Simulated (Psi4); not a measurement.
# C2H3Cl2F (1,1-dichloro-1-fluoroethane): CAM-B3LYP/6-31G(d) (spherical functions)

What is the vertical ionisation energy of C2H3Cl2F (1,1-dichloro-1-fluoroethane) at CAM-B3LYP/6-31G* (spherical functions)? 

The results are computed with Psi4 1.11.

2 further runs of the same task are left out: 2 set aside as unsound or not needed.

### 1 The system as given

C2H3Cl2F has 8 atoms, charge 0, and is taken as a singlet. As SMILES, `CC(F)(Cl)Cl`. The coordinates come from a PBE0-D4/def2-TZVP relaxation.

Bond lengths: C1–C2 1.502 Å, C2–F3 1.348 Å, C2–Cl4 1.776 Å, C2–Cl5 1.776 Å, C1–H6 1.091 Å, C1–H7 1.091 Å, C1–H8 1.088 Å. Some angles: C1–C2–F3 110.1°, C1–C2–Cl4 111.1°, C1–C2–Cl5 111.1°, F3–C2–Cl4 107.6°, F3–C2–Cl5 107.6°, Cl4–C2–Cl5 109.3°, C2–C1–H6 108.9°, C2–C1–H7 108.9°, C2–C1–H8 110.1°, H6–C1–H7 109.8°.

### 2 A single-point energy at CAM-B3LYP/6-31G(d) (spherical functions)

Input file c2h3cl2f.py:

```python
import psi4

psi4.set_memory(1600000000)
psi4.set_num_threads(1)
psi4.core.set_output_file('psi4.out', False)

mol = psi4.geometry("""
C
C 1 1.501941
F 2 1.348199 1 110.13502
Cl 2 1.776496 3 107.59323 1 -121.18366
Cl 2 1.776439 3 107.59345 1 121.18253
H 1 1.090507 2 108.85966 3 59.80096
H 1 1.090511 6 109.75259 2 119.05489
H 1 1.087994 6 109.60248 7 120.41117
units angstrom
symmetry c1
""")

psi4.set_options({
    'basis': '6-31G*',
    'puream': True,
    'e_convergence': 1e-09,
    'd_convergence': 1e-08,
    'scf_type': 'pk',
    'dft_radial_points': 99,
    'dft_spherical_points': 590,
})

E, wfn = psi4.energy("CAM-B3LYP", return_wfn=True)
psi4.oeprop(wfn, "QUADRUPOLE", "MULLIKEN_CHARGES", "DIPOLE")
print('E =', round(E, 9))
```

The run is started by

```sh
$ python c2h3cl2f.py
```

psi4.out:

```text
[...]
  Running in c1 symmetry.
[...]
  Nuclear repulsion =  300.005223806169909
[...]
  Multiplicity = 1
[...]
  Nalpha       = 29
  Nbeta        = 29
[...]
    Number of basis functions: 84
[...]
   @RKS iter   1: -1098.04477639411471   -1.35153e-01   6.11328e-03 DIIS/ADIIS
[...]
   @RKS iter  11: -1098.16732033917197   -1.59162e-11   7.60111e-09 DIIS
[...]
    Orbital Energies [Eh]
    ---------------------
    Doubly Occupied:
       1A   -101.610959     2A   -101.610940     3A    -24.797304
       4A    -10.464564     5A    -10.280157     6A     -9.545426
       7A     -9.545372     8A     -7.309822     9A     -7.309803
      10A     -7.299428    11A     -7.299417    12A     -7.299272
      13A     -7.299266    14A     -1.332513    15A     -0.997243
      16A     -0.920549    17A     -0.848497    18A     -0.706466
      19A     -0.604864    20A     -0.596223    21A     -0.583766
      22A     -0.506561    23A     -0.497430    24A     -0.463849
      25A     -0.449647    26A     -0.410854    27A     -0.392647
      28A     -0.387943    29A     -0.373250
[...]
  @RKS Final Energy: -1098.16732033917197
   => Energetics <=
    Nuclear Repulsion Energy =            300.0052238061699086
    One-Electron Energy =               -2111.6324190435866512
    Two-Electron Energy =                 773.2036616211694309
    DFT Exchange-Correlation Energy =     -59.7437867229246677
    Empirical Dispersion Energy =           0.0000000000000000
    VV10 Nonlocal Energy =                  0.0000000000000000
    Total Energy =                      -1098.1673203391719653
[...]
 Multipole Moments:
 ------------------------------------------------------------------------------------
     Multipole            Electronic (a.u.)      Nuclear  (a.u.)        Total (a.u.)
 ------------------------------------------------------------------------------------
 L = 1.  Multiply by 2.5417464519 to convert [e a0] to [Debye]
 Dipole X            :         -0.0000606           -0.0000037           -0.0000643
 Dipole Y            :          0.2796023           -0.3077168           -0.0281145
 Dipole Z            :          6.0405917           -6.8527583           -0.8121666
 Magnitude           :                                                    0.8126531
 L = 2.  Multiply by 1.3450342976 to convert [e a0^2] to [Debye ang]
 Quadrupole XX       :       -292.5179616          260.5058523          -32.0121094
 Quadrupole XY       :         -0.0037884            0.0037625           -0.0000260
[...]
  Mulliken Charges: (a.u.)
   Center  Symbol    Alpha    Beta     Spin     Total
       1     C     3.23120  3.23120  0.00000 -0.46240
       2     C     2.91901  2.91901  0.00000  0.16198
       3     F     4.63433  4.63433  0.00000 -0.26866
       4    CL     8.50228  8.50228  0.00000 -0.00455
       5    CL     8.50226  8.50226  0.00000 -0.00452
       6     H     0.40336  0.40336  0.00000  0.19328
       7     H     0.40336  0.40336  0.00000  0.19328
       8     H     0.40420  0.40420  0.00000  0.19159
   Total alpha = 29.00000, Total beta = 29.00000, Total charge =  0.00000
```

Standard output:

```text
E = -1098.167320339
```

It took 11 s on 1 thread of AMD EPYC 9R45 (Zen 5), shared host; peak memory 0.81 GiB.

### 3 The doublet cation: energy and gradient at UCAM-B3LYP/6-31G(d) (spherical functions)

Input file c2h3cl2f.inp:

```
memory 1.6 GB

molecule mol {
  1 2
  C
  C 1 R2
  F 2 R3 1 A3
  Cl 2 R4 3 A4 1 D4
  Cl 2 R5 3 A5 1 D5
  H 1 R6 2 A6 3 D6
  H 1 R7 6 A7 2 D7
  H 1 R8 6 A8 7 D8

  R2 = 1.501941
  R3 = 1.348199
  A3 = 110.13502
  R4 = 1.776496
  A4 = 107.59323
  D4 = -121.18366
  R5 = 1.776439
  A5 = 107.59345
  D5 = 121.18253
  R6 = 1.090507
  A6 = 108.85966
  D6 = 59.80096
  R7 = 1.090511
  A7 = 109.75259
  D7 = 119.05489
  R8 = 1.087994
  A8 = 109.60248
  D8 = 120.41117
  symmetry c1
}

set reference uks
set puream true
set e_convergence 1e-09
set d_convergence 1e-08
set scf_type pk
set dft_radial_points 99
set dft_spherical_points 590
set maxiter 200

result, w = gradient('cam-b3lyp/6-31G*', return_wfn=True)
```

The run is started by

```sh
$ psi4 c2h3cl2f.inp c2h3cl2f.out -n 1
```

c2h3cl2f.out, shortened:

```text
[...]
  Running in c1 symmetry.
[...]
  Nuclear repulsion =  300.005223806169909
[...]
  Multiplicity = 2
[...]
  Nalpha       = 29
  Nbeta        = 28
[...]
    Number of basis functions: 84
[...]
   @UKS iter   1: -1097.61799384359847    2.91629e-01   6.32193e-03 DIIS/ADIIS
[...]
   @UKS iter  19: -1097.74870187501142   -5.00222e-12   6.21988e-09 DIIS
[...]
   @S^2 Observed:                7.564968361E-01
[...]
  @UKS Final Energy: -1097.74870187501142
   => Energetics <=
    Nuclear Repulsion Energy =            300.0052238061699086
    One-Electron Energy =               -2096.8339643563176651
    Two-Electron Energy =                 758.5840575108072699
    DFT Exchange-Correlation Energy =     -59.5040188356708057
    Empirical Dispersion Energy =           0.0000000000000000
    VV10 Nonlocal Energy =                  0.0000000000000000
    Total Energy =                      -1097.7487018750114203
[...]
 Multipole Moments:
 ------------------------------------------------------------------------------------
     Multipole            Electronic (a.u.)      Nuclear  (a.u.)        Total (a.u.)
 ------------------------------------------------------------------------------------
 L = 1.  Multiply by 2.5417464519 to convert [e a0] to [Debye]
 Dipole X            :          0.0000683           -0.0000037            0.0000646
 Dipole Y            :          0.8563190           -0.3077168            0.5486022
 Dipole Z            :          6.2350257           -6.8527583           -0.6177326
 Magnitude           :                                                    0.8261706
[...]
  -Total Gradient:
     Atom            X                  Y                   Z
    ------   -----------------  -----------------  -----------------
       1       -0.000008496526    -0.008309692761    -0.002402898792
       2       -0.000004674984     0.048383743747     0.024387185603
       3       -0.000003140345    -0.017808060513     0.000047450259
       4        0.009592066460    -0.013007849691    -0.013574984346
       5       -0.009581364953    -0.013016470600    -0.013583372167
       6        0.001073347131     0.002665944964     0.000861514748
       7       -0.001071266988     0.002669252562     0.000857614382
       8        0.000003532698    -0.001563521641     0.003410731644
[...]
```

Run time: 32 s. Hardware: 1 thread of AMD EPYC 9R45 (Zen 5), shared host; peak memory 0.81 GiB.

### 4 Results

At CAM-B3LYP/6-31G* (spherical functions):

| quantity | value |
| --- | --- |
| singlet C2H3Cl2F: total energy | -1098.16732 Eh |
| singlet C2H3Cl2F: dipole moment | 2.07 D |
| singlet C2H3Cl2F: HOMO energy | -10.16 eV |
| singlet C2H3Cl2F: LUMO energy | 1.18 eV |
| singlet C2H3Cl2F: HOMO–LUMO gap | 11.33 eV |
| doublet cation: total energy | -1097.74870 Eh |
| doublet cation: HOMO energy (highest over α and β) | -16.91 eV |
| doublet cation: LUMO energy (lowest over α and β) | -12.62 eV |
| doublet cation: ⟨S²⟩ | 0.756 |
| doublet cation: largest force on an atom | 2.786 eV/Å |
| vertical ionisation energy (to the doublet cation) | 11.391 eV |

What this shows: The vertical ionisation energy comes to 11.39 eV (1099 kJ/mol). −ε(HOMO) before ionisation, 10.16 eV, is 1.23 eV below this ionisation energy.
